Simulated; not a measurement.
## Nudged elastic band run: CH6Al

input.yaml

```yaml
crystal:
  periodic: [false, false, false]
  atoms:
    - { symbol: Al, position_ang: [-0.007866, 0.016282, -0.267325] }
    - { symbol: H, position_ang: [-0.10522, -0.002419, 1.323731] }
    - { symbol: C, position_ang: [1.732681, 0.021099, -1.16022] }
    - { symbol: H, position_ang: [2.081914, -1.019251, -1.294427] }
    - { symbol: H, position_ang: [1.69948, 0.473199, -2.164396] }
    - { symbol: H, position_ang: [2.508168, 0.536541, -0.570969] }
    - { symbol: H, position_ang: [-1.354589, -0.002236, -1.120874] }
    - { symbol: H, position_ang: [-0.118869, -0.023315, 4.558679] }
magnetization:
  spin_polarized: true
  initial_magnetization: 1
basis:
  gaussian: { orbitals: def2-SVP }
hamiltonian:
  xc: pbe0
neb:
  order_check: false
  images: 5
  f_tol: 0.05
  max_iterations: 60
  initial_path: linear
  final_atoms:
    - { symbol: Al, position_ang: [-0.10098883, 0.0770245, -0.61930386] }
    - { symbol: H, position_ang: [-0.16698011, 0.10804167, 3.22824199] }
    - { symbol: C, position_ang: [1.75157904, 0.02313898, -1.28688662] }
    - { symbol: H, position_ang: [1.9788329, -0.99641786, -1.64804629] }
    - { symbol: H, position_ang: [1.85072415, 0.69811336, -2.15596752] }
    - { symbol: H, position_ang: [2.5130265, 0.30185301, -0.54356403] }
    - { symbol: H, position_ang: [-1.28765685, -0.26364829, -1.65586806] }
    - { symbol: H, position_ang: [-0.10283779, 0.05179463, 3.98559338] }
```

Command:

```bash
$ dft run input.yaml --threads 1 --pin off --max-ram 2048MiB --backend cpu --events-out ev --progress --plain --runs-dir out
```

Output, in part (warnings, iteration lines, the closing report on the highest movable image, with atoms numbered from 0):

```
NEB end point (image 0): max|allowed force component| = 2.464e-2 eV/Å (the criterion of neb.relax_end_points is 1.000e-2)
NEB end point (image 6): max|allowed force component| = 1.309e-2 eV/Å (the criterion of neb.relax_end_points is 1.000e-2)
NEB iter   1: max|band force component| = 3.340e0 eV/Å  barrier→ = 2.3828 eV  barrier← = 3.2053 eV  Δτ_max = 0.2000 Å  (206 SCF iters)
NEB iter   2: max|band force component| = 3.631e0 eV/Å  barrier→ = 1.8973 eV  barrier← = 2.7198 eV  Δτ_max = 0.2000 Å  (153 SCF iters)
NEB iter   3: max|band force component| = 2.154e0 eV/Å  barrier→ = 1.5473 eV  barrier← = 2.3698 eV  Δτ_max = 0.2000 Å  (147 SCF iters)
NEB iter   4: max|band force component| = 1.388e1 eV/Å  barrier→ = 1.3258 eV  barrier← = 2.1483 eV  Δτ_max = 0.1021 Å  (141 SCF iters)
NEB iter   5: max|band force component| = 5.404e0 eV/Å  barrier→ = 1.2627 eV  barrier← = 2.0852 eV  Δτ_max = 0.2000 Å  (137 SCF iters)
NEB iter   6: max|band force component| = 2.682e0 eV/Å  barrier→ = 0.9920 eV  barrier← = 1.8145 eV  Δτ_max = 0.2000 Å  (131 SCF iters)
NEB iter   7: max|band force component| = 1.734e0 eV/Å  barrier→ = 0.4740 eV  barrier← = 1.2965 eV  Δτ_max = 0.2000 Å  (129 SCF iters)
NEB iter   8: max|band force component| = 1.163e0 eV/Å  barrier→ = 0.2250 eV  barrier← = 1.0475 eV  Δτ_max = 0.1932 Å  (127 SCF iters)
NEB iter   9: max|band force component| = 7.485e-1 eV/Å  barrier→ = 0.0271 eV  barrier← = 0.8496 eV  Δτ_max = 0.1492 Å  (128 SCF iters)
NEB iter  10: max|band force component| = 3.065e-1 eV/Å  barrier→ = 0.0225 eV  barrier← = 0.8450 eV  CI = image 2  Δτ_max = 0.1163 Å  (124 SCF iters)
NEB iter  11: max|band force component| = 4.620e-1 eV/Å  barrier→ = 0.0314 eV  barrier← = 0.8540 eV  CI = image 2  Δτ_max = 0.0578 Å  (127 SCF iters)
NEB iter  12: max|band force component| = 1.472e-1 eV/Å  barrier→ = 0.0336 eV  barrier← = 0.8562 eV  CI = image 2  Δτ_max = 0.1173 Å  (125 SCF iters)
NEB iter  13: max|band force component| = 2.269e-1 eV/Å  barrier→ = 0.0390 eV  barrier← = 0.8615 eV  CI = image 2  Δτ_max = 0.0582 Å  (129 SCF iters)
NEB iter  14: max|band force component| = 7.633e-2 eV/Å  barrier→ = 0.0419 eV  barrier← = 0.8645 eV  CI = image 2  Δτ_max = 0.1159 Å  (122 SCF iters)
NEB iter  15: max|band force component| = 3.778e-1 eV/Å  barrier→ = 0.0459 eV  barrier← = 0.8684 eV  CI = image 2  Δτ_max = 0.0584 Å  (130 SCF iters)
NEB iter  16: max|band force component| = 1.406e-1 eV/Å  barrier→ = 0.0456 eV  barrier← = 0.8681 eV  CI = image 2  Δτ_max = 0.0668 Å  (124 SCF iters)
NEB iter  17: max|band force component| = 1.359e-1 eV/Å  barrier→ = 0.0443 eV  barrier← = 0.8668 eV  CI = image 2  Δτ_max = 0.1162 Å  (127 SCF iters)
NEB iter  18: max|band force component| = 4.668e-1 eV/Å  barrier→ = 0.0431 eV  barrier← = 0.8656 eV  CI = image 2  Δτ_max = 0.0583 Å  (130 SCF iters)
NEB iter  19: max|band force component| = 1.317e-1 eV/Å  barrier→ = 0.0441 eV  barrier← = 0.8666 eV  CI = image 2  Δτ_max = 0.1165 Å  (132 SCF iters)
NEB iter  20: max|band force component| = 9.772e-2 eV/Å  barrier→ = 0.0423 eV  barrier← = 0.8649 eV  CI = image 2  Δτ_max = 0.1160 Å  (128 SCF iters)
NEB iter  21: max|band force component| = 8.034e-2 eV/Å  barrier→ = 0.0422 eV  barrier← = 0.8647 eV  CI = image 2  Δτ_max = 0.1159 Å  (119 SCF iters)
NEB iter  22: max|band force component| = 1.782e-1 eV/Å  barrier→ = 0.0421 eV  barrier← = 0.8646 eV  CI = image 2  Δτ_max = 0.0581 Å  (119 SCF iters)
NEB iter  23: max|band force component| = 8.874e-1 eV/Å  barrier→ = 0.0421 eV  barrier← = 0.8646 eV  CI = image 2  Δτ_max = 0.0290 Å  (114 SCF iters)
NEB iter  24: max|band force component| = 6.820e-2 eV/Å  barrier→ = 0.0420 eV  barrier← = 0.8646 eV  CI = image 2  Δτ_max = 0.0581 Å  (111 SCF iters)
NEB iter  25: max|band force component| = 6.503e-2 eV/Å  barrier→ = 0.0420 eV  barrier← = 0.8646 eV  CI = image 2  Δτ_max = 0.0579 Å  (114 SCF iters)
NEB iter  26: max|band force component| = 5.564e-2 eV/Å  barrier→ = 0.0421 eV  barrier← = 0.8646 eV  CI = image 2  Δτ_max = 0.0582 Å  (122 SCF iters)
NEB iter  27: max|band force component| = 1.461e-1 eV/Å  barrier→ = 0.0420 eV  barrier← = 0.8646 eV  CI = image 2  Δτ_max = 0.0290 Å  (123 SCF iters)
NEB iter  28: max|band force component| = 3.331e-2 eV/Å  barrier→ = 0.0420 eV  barrier← = 0.8646 eV  CI = image 2  Δτ_max = 0.0000 Å  (247 SCF iters)
Total energy: -7721.06122938 eV, -283.7437666566 hartree
Atom 0 at     0.022325    -0.160269     0.004235 Å, force     0.000595    -0.001880    -0.001257 eV/Å
Atom 1 at     0.004339     0.135395     1.602281 Å, force     0.000049     0.000863     0.002804 eV/Å
Atom 2 at     1.679368    -0.004122    -1.022380 Å, force     0.002320     0.001053     0.002911 eV/Å
Atom 3 at     1.756182    -0.778217    -1.803654 Å, force    -0.000917    -0.000989    -0.001319 eV/Å
Atom 4 at     1.700744     0.968641    -1.546820 Å, force    -0.000579     0.000585    -0.001824 eV/Å
Atom 5 at     2.583413    -0.051281    -0.395358 Å, force    -0.000886     0.000026    -0.000019 eV/Å
Atom 6 at    -1.348612    -0.550731    -0.709997 Å, force    -0.000227     0.000722    -0.000203 eV/Å
Atom 7 at     0.037940     0.440484     3.175891 Å, force    -0.000356    -0.000380    -0.001093 eV/Å
Dipole moment:     0.142150    -0.010758    -0.209589 e Å
```

It converged. Another band between the same ends (5 images) ends at a top of the same energy, where a vibrational analysis finds 1 clearly imaginary mode.

Final band (atoms are numbered from 1 in the order of the input):

| image | path coordinate (Å) | energy (kcal/mol) | Al1–H2 (Å) | H2–H8 (Å) |
| --- | --- | --- | --- | --- |
| 0 | 0.00 | 0.0 | 1.59 | 3.24 |
| 1 | 1.38 | 0.0 | 1.59 | 3.09 |
| 2 | 2.76 | 1.0 | 1.63 | 1.60 |
| 3 | 3.74 | -18.2 | 2.55 | 0.77 |
| 4 | 4.72 | -18.9 | 3.42 | 0.76 |
| 5 | 5.70 | -19.0 | 3.73 | 0.76 |
| 6 | 6.68 | -19.0 | 3.85 | 0.76 |

The run took 5.4 min on 1 thread of Arm Neoverse V1, on a shared host, peak memory 0.12 GiB.
